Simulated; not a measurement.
A made-up structure of C$_{3}$H$_{5}$O (charge +1), singlet:

```json
{"atom": "C1", "x (Å)": "-0.4181", "y (Å)": "0.3990", "z (Å)": "-0.5680"}
{"atom": "C2", "x (Å)": "0.9367", "y (Å)": "0.3939", "z (Å)": "-0.0736"}
{"atom": "O3", "x (Å)": "0.6456", "y (Å)": "-0.6153", "z (Å)": "0.8790"}
{"atom": "C4", "x (Å)": "-0.6917", "y (Å)": "-0.6272", "z (Å)": "0.4077"}
{"atom": "H5", "x (Å)": "-0.9785", "y (Å)": "0.9332", "z (Å)": "-1.3304"}
{"atom": "H6", "x (Å)": "-0.4570", "y (Å)": "1.4439", "z (Å)": "-0.7419"}
{"atom": "H7", "x (Å)": "1.7008", "y (Å)": "0.1124", "z (Å)": "-0.8250"}
{"atom": "H8", "x (Å)": "-1.0247", "y (Å)": "-1.5953", "z (Å)": "-0.0151"}
{"atom": "H9", "x (Å)": "-1.4512", "y (Å)": "-0.3544", "z (Å)": "1.1667"}
```

It is relaxed with PBE-D4/def2-SVP and then PBE0-D4/def2-TZVP. Atoms count as bonded within 1.22 times the sum of their covalent radii (H–H: 0.88 Å). The end point is not checked to be a true minimum.

Does its bonding change? (Judge from chemistry; the calculation decides.)

By the calculation: No: no bond forms or breaks.

Where it ends: The first stage lowers the energy by 4.41 eV in 10 steps. It ends as C₃H₅O ([CH]1[CH2][CH2][O]1), total charge +1:
| atom | x (Å) | y (Å) | z (Å) |
| --- | --- | --- | --- |
| C1 | -0.4605 | 0.5627 | -0.6020 |
| C2 | 0.9070 | 0.1453 | -0.2859 |
| O3 | 0.6608 | -0.7742 | 0.5398 |
| C4 | -0.8235 | -0.5484 | 0.3980 |
| H5 | -0.7519 | 0.4140 | -1.6465 |
| H6 | -0.6991 | 1.5923 | -0.3178 |
| H7 | 1.9279 | 0.4116 | -0.5626 |
| H8 | -1.2761 | -1.4579 | 0.0103 |
| H9 | -1.2227 | -0.2551 | 1.3660 |

Labels in which every atom is bracketed show which atoms are joined, not bond orders.

For scale, one of the runs: PBE0-D4/def2-TZVP relaxation, 154 basis functions, launched by `dft run in.yaml --threads 2 --pin off --events-out ev --progress --plain --max-ram 4352MiB`. The run took about 35 s on 2 CPU threads of an Intel Xeon Platinum 8259CL (shared host).
